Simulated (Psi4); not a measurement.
**NO+ (nitrosonium): TPSS/cc-pVTZ-DK (sfX2C, sweep point 2)**

Aim: the vertical electron affinity of NO+ (nitrosonium) at TPSS/cc-pVTZ-DK (sfX2C, sweep point 2), from 2 runs. The job is set up through a Python script.

The calculation is run with Psi4 1.11.

**1. Starting point**

NO+ has 2 atoms, charge +1, and is taken as a singlet. SMILES: `N#[O+]`. The bond length is the measured one.

Bond lengths: N1–O2 1.063 Å.

**2. A single-point energy at TPSS/cc-pVTZ-DK (sfX2C, sweep point 2)**

Input file run.py:

```python
import psi4

psi4.set_memory(1600000000)
psi4.set_num_threads(1)
psi4.core.set_output_file('output.dat', False)

mol = psi4.geometry("""
1 1
N      0.000000     0.000000     0.000000
O      0.000000     0.000000     1.063220
units angstrom
symmetry c1
""")

psi4.set_options({
    'basis': 'cc-pVTZ-DK',
    'reference': 'rks',
    'puream': True,
    'scf_type': 'pk',
    'dft_radial_points': 99,
    'dft_spherical_points': 590,
    'relativistic': 'x2c',
})

E = psi4.energy('tpss')
print(f'total energy {E:.8f} hartree = {E * 27.211386:.5f} eV')
```

The run is started by

```sh
$ python run.py
```

output.dat:

```text
[...]
  Running in c1 symmetry.
[...]
  Nuclear repulsion =   27.871864522413048
[...]
  Multiplicity = 1
[...]
  Nalpha       = 7
  Nbeta        = 7
[...]
    Number of basis functions: 60
[...]
    WARNING: The X2C and Dirac Hamiltonians have substatially different eigenvalues!
             This is probably caused by the recontraction of the basis set.
[...]
   @RKS iter   1:  -129.68920215188945    2.13179e-01   2.12481e-03 ADIIS/DIIS
[...]
   @RKS iter   6:  -129.69390028248429   -6.72247e-08   6.68122e-07 DIIS
[...]
    Orbital Energies [Eh]
    ---------------------
    Doubly Occupied:
       1A    -19.526455     2A    -14.736789     3A     -1.696368
       4A     -1.037729     5A     -0.935404     6A     -0.935404
       7A     -0.859673
[...]
  @RKS Final Energy:  -129.69390028248429
   => Energetics <=
    Nuclear Repulsion Energy =             27.8718645224130483
    One-Electron Energy =                -225.3655448031233561
    Two-Electron Energy =                  82.8487515562134433
    DFT Exchange-Correlation Energy =     -15.0489715579874410
    Empirical Dispersion Energy =           0.0000000000000000
    VV10 Nonlocal Energy =                  0.0000000000000000
    Total Energy =                       -129.6939002824842930
[...]
 Multipole Moments:
 ------------------------------------------------------------------------------------
     Multipole            Electronic (a.u.)      Nuclear  (a.u.)        Total (a.u.)
 ------------------------------------------------------------------------------------
 L = 1.  Multiply by 2.5417464519 to convert [e a0] to [Debye]
 Dipole X            :         -0.0000000            0.0000000           -0.0000000
 Dipole Y            :          0.0000000            0.0000000            0.0000000
 Dipole Z            :         -0.1389382            0.0040314           -0.1349068
 Magnitude           :                                                    0.1349068
[...]
```

Standard output:

```text
total energy -129.69390028 hartree = -3529.15078 eV
```

It took 5.7 s on 1 thread of Intel Xeon Platinum 8375C at 2.90GHz (Ice Lake), shared host; peak memory 0.71 GiB.

**3. Doublet neutral NO at the same level**

Input file calc.py:

```python
import psi4

psi4.set_memory('1600 MB')
psi4.set_num_threads(1)
psi4.core.set_output_file('psi4.out', False)

molecule = psi4.geometry("""
0 2
N      0.000000     0.000000     0.000000
O      0.000000     0.000000     1.063220
symmetry c1
""")

psi4.set_options({
    'basis': 'cc-pVTZ-DK',
    'reference': 'uks',
    'puream': True,
    'scf_type': 'pk',
    'dft_radial_points': 99,
    'dft_spherical_points': 590,
    'maxiter': 150,
    'relativistic': 'x2c',
})

result = psi4.energy("TPSS", molecule=molecule)
print('E =', round(result, 9))
```

The run is started by

```sh
$ python calc.py
```

psi4.out:

```text
[...]
  Running in c1 symmetry.
[...]
  Nuclear repulsion =   27.871864522413048
[...]
  Multiplicity = 2
[...]
  Nalpha       = 8
  Nbeta        = 7
[...]
    Number of basis functions: 60
[...]
    WARNING: The X2C and Dirac Hamiltonians have substatially different eigenvalues!
             This is probably caused by the recontraction of the basis set.
[...]
   @UKS iter   1:  -129.96737026679071   -6.49895e-02   6.59839e-03 DIIS/ADIIS
[...]
   @UKS iter   8:  -130.02166825553567   -1.58362e-08   4.89283e-07 DIIS
[...]
   @S^2 Observed:                7.522800252E-01
[...]
    Orbital Energies [Eh]
    ---------------------
    Alpha Occupied:
       1A    -19.025036     2A    -14.215545     3A     -1.234495
       4A     -0.616394     5A     -0.511892     6A     -0.502268
       7A     -0.434475     8A     -0.130244
    Alpha Virtual:
       9A     -0.105110    10A      0.234779    11A      0.392277
      12A      0.397619    13A      0.430057    14A      0.512083
      15A      0.582281    16A      0.588683    17A      0.650837
      18A      0.879908    19A      0.882394    20A      1.137939
      21A      1.141902    22A      1.144648    23A      1.504688
      24A      1.506781    25A      1.691565    26A      1.997130
[...]
  @UKS Final Energy:  -130.02166825553567
   => Energetics <=
    Nuclear Repulsion Energy =             27.8718645224130483
    One-Electron Energy =                -232.1177778292460516
    Two-Electron Energy =                  89.7322876390572333
    DFT Exchange-Correlation Energy =     -15.5080425877598902
    Empirical Dispersion Energy =           0.0000000000000000
    VV10 Nonlocal Energy =                  0.0000000000000000
    Total Energy =                       -130.0216682555356726
[...]
 Multipole Moments:
 ------------------------------------------------------------------------------------
     Multipole            Electronic (a.u.)      Nuclear  (a.u.)        Total (a.u.)
 ------------------------------------------------------------------------------------
 L = 1.  Multiply by 2.5417464519 to convert [e a0] to [Debye]
 Dipole X            :         -0.0000000            0.0000000           -0.0000000
 Dipole Y            :          0.0000000            0.0000000            0.0000000
 Dipole Z            :          0.1478348            0.0040314            0.1518662
 Magnitude           :                                                    0.1518662
[...]
```

The script printed:

```text
E = -130.021668256
```

It took 9.9 s on 1 thread of Intel Xeon Platinum 8375C at 2.90GHz (Ice Lake), shared host; peak memory 0.71 GiB.

**4. Summary of results**

At TPSS/cc-pVTZ-DK (sfX2C, sweep point 2):

| quantity | value |
| --- | --- |
| singlet NO+: total energy | -129.69390 Eh |
| singlet NO+: HOMO energy | -23.39 eV |
| singlet NO+: LUMO energy | -14.38 eV |
| singlet NO+: HOMO–LUMO gap | 9.01 eV |
| doublet neutral NO: total energy | -130.02167 Eh |
| doublet neutral NO: dipole moment | 0.39 D |
| doublet neutral NO: HOMO energy (highest over α and β) | -3.54 eV |
| doublet neutral NO: LUMO energy (lowest over α and β) | -2.86 eV |
| doublet neutral NO: ⟨S²⟩ | 0.752 |
| vertical electron affinity (to the doublet neutral) | 8.919 eV |

**Reading.** At fixed nuclei the extra electron is bound by 8.92 eV (861 kJ/mol).
